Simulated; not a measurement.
Reactions of C₃H₆N₂, SMILES `CC1N=C1N`.

Gas-phase electronic energies from the program, PBE0-D4/def2-TZVP geometries. CCSD(T)/CBS adds triple-zeta CCSD(T) − MP2 to the extrapolated MP2 energy (def2 sets, frozen cores). This one scheme is used for every species, atoms too. DFT in def2-TZVPP. No spin–orbit coupling; open shells (•) take unrestricted orbitals. Spin–orbit coupling would lower the free atoms: a little for C. Each species was taken in one conformer, which may not be the lowest.

```
                           reaction  PBE0-D4 (kcal/mol)  PBE-D4 (kcal/mol)  r2SCAN-D4 (kcal/mol)  HF/CBS(def2) (kcal/mol)
  `CC1N=C1N` + H₂ → `CC1C=N1` + NH₃                -3.1               -1.9                  -2.5                     -8.8
            `CC1N=C1N` → `CN1C=NC1`                 7.8                7.9                   8.9                      6.8
`CC1N=C1N` + H₂S → `CC1N=C1S` + NH₃                 3.2                2.0                   2.4                      6.1
    `CC1N=C1N` → 3 C• + 6 H• + 2 N•              1062.5             1091.9                1050.4                    716.0
`CC1N=C1N` + H–F → `NC1=NC1F` + CH₄                 1.8                0.8                  -0.2                     -0.8
              `CC1N=C1N` → `C#CNCN`                20.1               20.5                  19.9                     11.7
            `CC1N=C1N` → `NC1=NCC1`               -12.6              -11.3                 -11.0                    -13.5
           `CC1N=C1N` → `C=NC(C)=N`               -10.1              -11.2                 -12.2                    -18.4
            `CC1N=C1N` → `CNC1C=N1`                21.6               21.3                  21.7                     19.5
```

(1) Give the CCSD(T)/CBS values in the same order. (Estimate.)

Largest T1 diagnostic: 0.013, for `C=NC(C)=N`.

Results:

(1) Computed: -7.5, 6.3, 1.1, 1045.0, 4.9, 14.9, -13.1, -14.9, 18.3 kcal/mol.

Wall-clock times of runs on species here (2 to 11 atoms): PBE-D4/def2-TZVPP single point (14 runs), 0.1 to 9.5 s each; PBE0-D4/def2-TZVPP single point (14 runs), 0.05 to 3.4 s each; r2SCAN-D4/def2-TZVPP single point (14 runs), 0.2 to 6.5 s each; PBE0-D4/def2-TZVP vibrational analysis (8 runs), 0.15 s to 1.8 min each; PBE0-D4/def2-TZVP relaxation (14 runs), 0.15 to 44 s each; CCSD(T)/def2-TZVPP single point (14 runs), 0.1 s to 2.9 min each. They ran on 2 to 4 threads of various AMD EPYC, Arm Neoverse and Intel Xeon processors (where recorded). Some hosts were shared, and the program was a development build.
